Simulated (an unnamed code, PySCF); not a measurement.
Wanted: the gas-phase enthalpy of formation of Fc1ccncn1 [4-fluoropyrimidine] at 298 K. Reaction (SMILES): Fc1ccncn1 + 5 C (CH4) + 2 N (NH3) -> C=C (C2H4) + 2 C=N (CH3N) + CC (C2H6) + CF (CH3F) + 2 CN (CH5N) [methanamine]; bond separation energy.

Geometries: B3LYP-D3(BJ)/def2-TZVP minima from the unnamed code. Correlated levels leave the core frozen unless marked. UHF or UKS for open shells. No spin-orbit coupling. No relativistic terms. Basis-set limits of correlation are two-point, X^-3; Hartree-Fock from the larger set. The bracket is a focal-point correction in the basis named. Unstable Hartree-Fock reference: Fc1ccncn1. Thermal terms are rigid-rotor harmonic-oscillator values from B3LYP-D3(BJ) frequencies (unnamed code or PySCF) at 298.15 K and 1 atm. 1 Eh = 627.5095 kcal/mol. PBE is always shown; the other two functionals were drawn at random. The atomisation route leaves out scalar relativity and anharmonic zero-point terms, the atoms' spin-orbit terms, and in the frozen-core level the core correlation. Atomic data: G2/97 table in ASE.

Tabulated enthalpies of formation of the partners: C (CH4) -17.8 kcal/mol, ATcT 1.112; C=C (C2H4) 12.6 kcal/mol, ATcT 1.112; C=N (CH3N) 21.2 kcal/mol, ATcT 1.112; CC (C2H6) -20.0 kcal/mol, ATcT 1.112; CF (CH3F) -56.5 kcal/mol, ATcT 1.112; CN (CH5N) -5.0 kcal/mol, ATcT 1.112; N (NH3) -10.9 kcal/mol, ATcT 1.112.

| level | computed ΔH of the reaction (kcal/mol) | ΔHf by atomisation and measured atoms (kcal/mol) |
|---|---|---|
| PBE/def2-TZVPD (unnamed code) | 91.6 | -68.1 |
| PBE0-D4/def2-TZVPD (unnamed code + dftd4) | 92.2 | -31.7 |
| wB97M-V/def2-TZVPD (unnamed code) | 87.6 | -15.8 |
| RI-MP2/CBS(cc-pVTZ,cc-pVQZ)+[CCSD(T)-MP2]/cc-pVTZ (unnamed code) | 85.8 | -4.0 |

### Question
Derive ΔHf from the reaction at each level, and compare how far the levels part by the two routes.

### Answer

The partners sum to 79.3 kcal/mol (products minus other reactants), so ΔHf = (79.3 - ΔH):
- PBE/def2-TZVPD: -12.3
- PBE0-D4/def2-TZVPD: -12.9
- wB97M-V/def2-TZVPD: -8.3
- RI-MP2/CBS(cc-pVTZ,cc-pVQZ)+[CCSD(T)-MP2]/cc-pVTZ: -6.5
All levels span 6.4 kcal/mol by the reaction and 64.1 by atomisation; without PBE they span 6.4 and 27.7. The target has no sound value in the tables used.
